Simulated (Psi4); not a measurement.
# CH4Si (SMILES C[SiH]) at SVWN5/def2-TZVP

What is the vertical singlet–triplet gap of CH4Si at SVWN5/def2-TZVP? 

The results are computed with Psi4 1.11.

1 further run of the same task is left out (set aside as unsound or not needed).

### Step 1. Starting point

CH4Si has 6 atoms, charge 0, and is taken as a singlet. SMILES: `C[SiH]`. The coordinates come from a PBE0-D4/def2-TZVP relaxation.

Bond lengths: C1–Si2 1.892 Å, C1–H3 1.098 Å, C1–H4 1.091 Å, C1–H5 1.098 Å, Si2–H6 1.531 Å. Angles: C1–Si2–H6 94.2°, Si2–C1–H3 109.7°, Si2–C1–H4 113.8°, Si2–C1–H5 109.5°, H3–C1–H4 109.0°, H3–C1–H5 105.5°, H4–C1–H5 109.0°.

### Step 2. Energy and gradient at SVWN5/def2-TZVP

File input.dat:

```
memory 2200 mb

molecule {
  0 1
  C     -0.093500    -0.366000    -0.370300
  Si     0.917300     0.209800     1.122300
  H     -1.156900    -0.410100    -0.102200
  H      0.215000    -1.335600    -0.763000
  H     -0.024000     0.382000    -1.170800
  H      0.142200     1.520000     1.284000
  symmetry c1
  no_reorient
  no_com
}

set {
  basis                def2-TZVP
  puream               true
  e_convergence        1e-09
  d_convergence        1e-08
  scf_type             pk
  dft_radial_points    99
  dft_spherical_points 590
}

result, w = gradient('scf', dft_functional={"name": "SVWN5", "x_functionals": {"LDA_X": {}}, "c_functionals": {"LDA_C_VWN": {}}}, return_wfn=True)
print_variables()
```

The run is started by

```console
psi4 input.dat output.dat -n 1
```

output.dat:

```text
[...]
  Running in c1 symmetry.
[...]
  Nuclear repulsion =   48.603693658180966
[...]
  Multiplicity = 1
[...]
  Nalpha       = 12
  Nbeta        = 12
[...]
    Number of basis functions: 92
[...]
   @RKS iter   1:  -327.94445710666679   -2.12260e-02   1.06131e-02 ADIIS/DIIS
[...]
   @RKS iter  12:  -328.40202077424760   -6.99174e-12   6.31320e-09 DIIS
[...]
    Orbital Energies [Eh]
    ---------------------
    Doubly Occupied:
       1A    -65.123122     2A     -9.770624     3A     -5.024943
       4A     -3.473089     5A     -3.462630     6A     -3.459234
       7A     -0.635242     8A     -0.430891     9A     -0.370126
      10A     -0.368597    11A     -0.278147    12A     -0.195249
[...]
  @RKS Final Energy:  -328.40202077424760
   => Energetics <=
    Nuclear Repulsion Energy =             48.6036936581809655
    One-Electron Energy =                -551.0320034143287558
    Two-Electron Energy =                 200.1774770203607545
    DFT Exchange-Correlation Energy =     -26.1511880384605853
    Empirical Dispersion Energy =           0.0000000000000000
    VV10 Nonlocal Energy =                  0.0000000000000000
    Total Energy =                       -328.4020207742476032
[...]
 Multipole Moments:
 ------------------------------------------------------------------------------------
     Multipole            Electronic (a.u.)      Nuclear  (a.u.)        Total (a.u.)
 ------------------------------------------------------------------------------------
 L = 1.  Multiply by 2.5417464519 to convert [e a0] to [Debye]
 Dipole X            :        -21.9533088           21.6515371           -0.3017717
 Dipole Y            :         -1.7590414            1.6960292           -0.0630122
 Dipole Z            :        -24.4368905           24.0720873           -0.3648033
 Magnitude           :                                                    0.4776171
[...]
  -Total Gradient:
     Atom            X                  Y                   Z
    ------   -----------------  -----------------  -----------------
       1       -0.005747986821    -0.002162788265    -0.007678572385
       2       -0.000356389705     0.004764051996     0.003180135692
       3        0.005480586227    -0.000534622490    -0.001281966083
       4       -0.001897857089     0.004912934427     0.001639226119
       5        0.000166607200    -0.004240886672     0.003695966275
       6        0.002354556498    -0.002738845166     0.000444556462
[...]
```

It took 17 s on 1 thread of AMD EPYC 7R43 (Zen 3), shared host; peak memory 0.57 GiB.

### Step 3. The triplet: the energy at USVWN5/def2-TZVP

File ch4si.py:

```python
import psi4

psi4.set_memory(2200000000)
psi4.set_num_threads(1)
psi4.set_output_file('output.dat', False)

molecule = psi4.geometry("""
0 3
C     -0.093500    -0.366000    -0.370300
Si     0.917300     0.209800     1.122300
H     -1.156900    -0.410100    -0.102200
H      0.215000    -1.335600    -0.763000
H     -0.024000     0.382000    -1.170800
H      0.142200     1.520000     1.284000
symmetry c1
""")

psi4.set_options({
    'basis': 'def2-TZVP',
    'reference': 'uks',
    'puream': True,
    'e_convergence': 1e-09,
    'd_convergence': 1e-08,
    'scf_type': 'pk',
    'dft_radial_points': 99,
    'dft_spherical_points': 590,
    'maxiter': 100,
})

e, wfn = psi4.energy('scf', dft_functional={"name": "SVWN5", "x_functionals": {"LDA_X": {}}, "c_functionals": {"LDA_C_VWN": {}}}, molecule=molecule, return_wfn=True)
print(f'total energy {e:.8f} hartree = {e * 27.211386:.5f} eV')
for k, v in sorted(psi4.core.scalar_variables().items()):
    print(f'{k:45s} {v:18.10f}')
```

The run is started by

```console
python ch4si.py
```

output.dat:

```text
[...]
  Running in c1 symmetry.
[...]
  Nuclear repulsion =   48.603693658180966
[...]
  Multiplicity = 3
[...]
  Nalpha       = 13
  Nbeta        = 11
[...]
    Number of basis functions: 92
[...]
   @UKS iter   1:  -327.88642411705268    3.68070e-02   1.06379e-02 ADIIS/DIIS
[...]
   @UKS iter  13:  -328.35490538207392   -1.76215e-12   4.29355e-09 DIIS
[...]
   @S^2 Observed:                2.001870126E+00
[...]
    Orbital Energies [Eh]
    ---------------------
    Alpha Occupied:
       1A    -65.129425     2A     -9.782544     3A     -5.033495
       4A     -3.475520     5A     -3.475206     6A     -3.471552
       7A     -0.641065     8A     -0.447714     9A     -0.378309
      10A     -0.369780    11A     -0.291208    12A     -0.238791
      13A     -0.149975
    Alpha Virtual:
      14A     -0.026384    15A      0.025396    16A      0.050788
      17A      0.064862    18A      0.070557    19A      0.139894
      20A      0.144771    21A      0.154922    22A      0.160496
      23A      0.168183    24A      0.173738    25A      0.181726
[...]
  @UKS Final Energy:  -328.35490538207392
   => Energetics <=
    Nuclear Repulsion Energy =             48.6036936581809655
    One-Electron Energy =                -550.8578883837541298
    Two-Electron Energy =                 200.0481446939138550
    DFT Exchange-Correlation Energy =     -26.1488553504146388
    Empirical Dispersion Energy =           0.0000000000000000
    VV10 Nonlocal Energy =                  0.0000000000000000
    Total Energy =                       -328.3549053820739232
[...]
 Multipole Moments:
 ------------------------------------------------------------------------------------
     Multipole            Electronic (a.u.)      Nuclear  (a.u.)        Total (a.u.)
 ------------------------------------------------------------------------------------
 L = 1.  Multiply by 2.5417464519 to convert [e a0] to [Debye]
 Dipole X            :          2.6764336           -2.7843295           -0.1078959
 Dipole Y            :         -0.2079292            0.0109674           -0.1969618
 Dipole Z            :          2.6637940           -2.9256978           -0.2619038
 Magnitude           :                                                    0.3450059
[...]
```

On the terminal:

```text
total energy -328.35490538 hartree = -8934.99208 eV
CURRENT ENERGY                                   -328.3549053821
CURRENT REFERENCE ENERGY                         -328.3549053821
DD SOLVATION ENERGY                                 0.0000000000
DFT FUNCTIONAL TOTAL ENERGY                      -328.3549053821
DFT TOTAL ENERGY                                 -328.3549053821
DFT VV10 ENERGY                                     0.0000000000
DFT XC ENERGY                                     -26.1488553504
GRID ELECTRONS ALPHA                               12.9999991042
GRID ELECTRONS BETA                                10.9999996750
GRID ELECTRONS TOTAL                               23.9999987791
NUCLEAR REPULSION ENERGY                           48.6036936582
ONE-ELECTRON ENERGY                              -550.8578883838
PCM POLARIZATION ENERGY                             0.0000000000
PE ENERGY                                           0.0000000000
SCF ITERATION ENERGY                             -328.3549053821
SCF ITERATIONS                                     13.0000000000
SCF TOTAL ENERGY                                 -328.3549053821
TWO-ELECTRON ENERGY                               200.0481446939
XC GRID RADIAL POINTS                              99.0000000000
XC GRID SPHERICAL POINTS                          590.0000000000
XC GRID TOTAL POINTS                           334754.0000000000
```

It took 22 s on 1 thread of AMD EPYC 7R43 (Zen 3), shared host; peak memory 0.57 GiB.

### Step 4. Outcome

Level: SVWN5/def2-TZVP.

| quantity | value |
| --- | --- |
| singlet: total energy | -328.40202 Eh |
| singlet: dipole moment | 1.21 D |
| singlet: HOMO energy | -5.31 eV |
| singlet: LUMO energy | -3.59 eV |
| singlet: HOMO–LUMO gap | 1.72 eV |
| singlet: largest force on an atom | 0.506 eV/Å |
| triplet: total energy | -328.35491 Eh |
| triplet: dipole moment | 0.88 D |
| triplet: HOMO energy (highest over α and β) | -4.08 eV |
| triplet: ⟨S²⟩ | 2.002 |
| vertical energy of the triplet above the singlet | 1.282 eV |

**Reading.** At this shape the triplet lies 1.28 eV (30 kcal/mol) above the singlet. The largest force (singlet) is 0.51 eV/Å: the shape isn't a stationary point for this species at this level.
